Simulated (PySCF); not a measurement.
**S2F2 (Thio-thionyl fluoride): FCI/STO-6G**

Aim: the energy change on altering one bond length of S2F2 (Thio-thionyl fluoride) at FCI/STO-6G, from 2 runs. Input form: a Python script.

The results are computed with PySCF 2.14.0.

## (1) The system as given

The species is S2F2 (4 atoms), meant as a singlet with charge 0. SMILES: `FS(F)=S`. Geometry: relaxed at PBE0-D4/def2-TZVP.

Bond lengths: F1–S2 1.606 Å, S2–F3 1.606 Å, S2–S4 1.859 Å. Angles: F1–S2–F3 92.0°, F1–S2–S4 107.9°, F3–S2–S4 107.9°.

## (2) A single-point energy at FCI/STO-6G

Contents of input.py:

```python
# Thio-thionyl fluoride
from pyscf import gto, mcscf
from pyscf import fci

molecule = gto.Mole()
molecule.atom = '''
F      1.388816     0.636441     2.265876
S     -0.908750    -0.170208     0.454914
F      0.592354    -2.612433    -0.540821
S     -1.072438     2.146181    -2.179969
'''
molecule.max_memory = 1860
molecule.verbose = 3
molecule.charge = 0
molecule.basis = 'sto-6g'
molecule.unit = 'bohr'
molecule.build()

mf = molecule.RHF()
mf.conv_tol = 1e-10
mf.kernel()
if not mf.converged:
    mf = mf.newton().run(mf.mo_coeff, mf.mo_occ)

cas = mcscf.CASCI(mf, mf.mo_coeff.shape[-1] - 12, (molecule.nelec[0] - 12, molecule.nelec[1] - 12))  # full CI above the frozen core
cas.fcisolver = fci.direct_spin0.FCI(molecule)  # even spin states alone
cas.kernel()
print('<S^2> = %.4f' % cas.fcisolver.spin_square(cas.ci, cas.ncas, cas.nelecas)[0])
energy = cas.e_tot
print('E = %.10f Eh' % energy)
```

Run with:

```sh
OMP_NUM_THREADS=1 python input.py
```

What it wrote:

```text
converged SCF energy = -990.069303809322
CASCI E = -990.194235930450  E(CI) = -131.510135640195  S^2 = 0.0000000
<S^2> = 0.0000
E = -990.1942359305 Eh
```

Wall time 14 s (1 thread of Arm Neoverse V1, shared host); peak memory 0.19 GiB.

## (3) The distorted shape at the same level

Contents of calc.py:

```python
from pyscf import gto, mcscf
from pyscf import fci

molecule = gto.Mole()
molecule.atom = '''
F      1.342841     0.550220     1.678211
S     -0.480890    -0.090070     0.240730
F      0.313460    -1.382440    -0.286190
S     -0.567510     1.135710    -1.153590
'''
molecule.max_memory = 1860
molecule.spin = 0
molecule.basis = 'sto-6g'
molecule.verbose = 3
molecule.build()

mf = molecule.RHF()
mf.conv_tol = 1e-10
mf.kernel()
if not mf.converged:
    mf = mf.newton().run(mf.mo_coeff, mf.mo_occ)

cas = mcscf.CASCI(mf, mf.mo_coeff.shape[-1] - 12, (molecule.nelec[0] - 12, molecule.nelec[1] - 12))  # full CI above the frozen core
cas.fcisolver = fci.direct_spin0.FCI(molecule)  # even spin states alone
cas.kernel()
print('<S^2> = %.4f' % cas.fcisolver.spin_square(cas.ci, cas.ncas, cas.nelecas)[0])
energy = cas.e_tot
print('Final energy', energy)
```

Run with:

```sh
OMP_NUM_THREADS=1 python calc.py
```

What it wrote:

```text
converged SCF energy = -989.948033552634
CASCI E = -990.216295135994  E(CI) = -123.002848751365  S^2 = 0.0000000
<S^2> = 0.0000
Final energy -990.2162951359935
```

Run time: 41 s. Hardware: 1 thread of Arm Neoverse V1, shared host; peak memory 0.19 GiB.

## (4) What came out

Level: FCI/STO-6G, 12 core orbitals frozen.

| quantity | value |
| --- | --- |
| first shape: total energy | -990.19424 Eh |
| first shape: dipole moment (Hartree–Fock density) | 2.42 D |
| first shape: HOMO energy (Hartree–Fock orbitals) | -5.79 eV |
| first shape: LUMO energy (Hartree–Fock orbitals) | 7.38 eV |
| first shape: HOMO–LUMO gap (Hartree–Fock orbitals) | 13.17 eV |
| first shape: correlation energy (12 core orbitals frozen) | -124.9 mEh |
| distorted shape: total energy | -990.21630 Eh |
| distorted shape: dipole moment (Hartree–Fock density) | 1.81 D |
| distorted shape: HOMO energy (Hartree–Fock orbitals) | -5.21 eV |
| distorted shape: LUMO energy (Hartree–Fock orbitals) | 1.89 eV |
| distorted shape: HOMO–LUMO gap (Hartree–Fock orbitals) | 7.10 eV |
| distorted shape: correlation energy (12 core orbitals frozen) | -268.3 mEh |
| energy change with the F1–S2 bond stretched from 1.606 to 2.409 Å | -0.600 eV |

What this shows: With the F1–S2 bond stretched from 1.606 to 2.409 Å the energy falls by 0.60 eV (57.9 kJ/mol). The first shape isn't relaxed at this level, so the change isn't measured from a minimum. The minimal basis adds a large error of its own.
